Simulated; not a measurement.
## Rhombohedral A7 Sb: band gap by level of theory

No measured value is used here.

```
level (code)           value (eV)  cell (Å³/atom)
---------------------  ----------  --------------
LDA+SOC             0.00           30.20
BLYP                0.00           30.20
PBEsol+SOC          0.00           30.20
RPBE                0.00           30.20
PBE-D4              0.00           29.72
rVV10               0.00           33.05
r²SCAN+SOC          0.00           30.20
r²SCANh             0.00           31.67
Hartree–Fock         ___           60.66
```

In the Hartree–Fock cell the layers have moved far apart (c = 23.9 Å, against 11.0 Å with PBE-D4), so its gap is that of nearly separate layers, not of bulk antimony.

Problem. Fill in the missing entries.

Solution. 
- Hartree–Fock, value (eV): 6.63

Computed values are for a static lattice. Spin–orbit coupling is included only where a level's name says +SOC; with heavier elements it mostly lowers gaps and can invert bands. A gap of zero means that the bands touch or overlap; how far they overlap is not shown.  r²SCANh, Hartree–Fock: the cell comes from a level without a dispersion term, which matters for the spacing of layers, chains or molecules. Values are at the measured cell (atoms relaxed with PBEsol); PBE-D4 at the level's own relaxed cell; rVV10 at the level's own relaxed cell; r²SCANh at the level's own equilibrium cell; Hartree–Fock at the level's own relaxed cell. Cutoffs and k meshes differ between the levels. The program's density-functional and Hartree–Fock values are scalar-relativistic unless marked +SOC, with PAW data made under PBE.
